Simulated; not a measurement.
## Rock-salt NaCl: smallest direct gap on the k points sampled by level of theory

No measured value is used here.

| level (code) | value (eV) |
|---|---|
| LDA | 4.69 |
| PBE | 5.11 |
| RPBE | 5.43 |
| r²SCAN | 5.90 |
| B3LYP (VWN-RPA form) | 6.79 |
| Hartree–Fock | 13.75 |
| G0W0@PBE0 | 8.98 ± 0.002 |

Computed values are for a static lattice.  A ± on a computed value is a rough bar: the spread of its extrapolation, a floor set from checks against published values, or a statistical error. G0W0@PBE0: GW on a hybrid start was not checked against another program. Values are at the measured cell. Cutoffs and k meshes differ between the levels. The program's density-functional and Hartree–Fock values are scalar-relativistic unless marked +SOC, with PAW data made under PBE.

The program is a quantum-chemistry and plane-wave code.
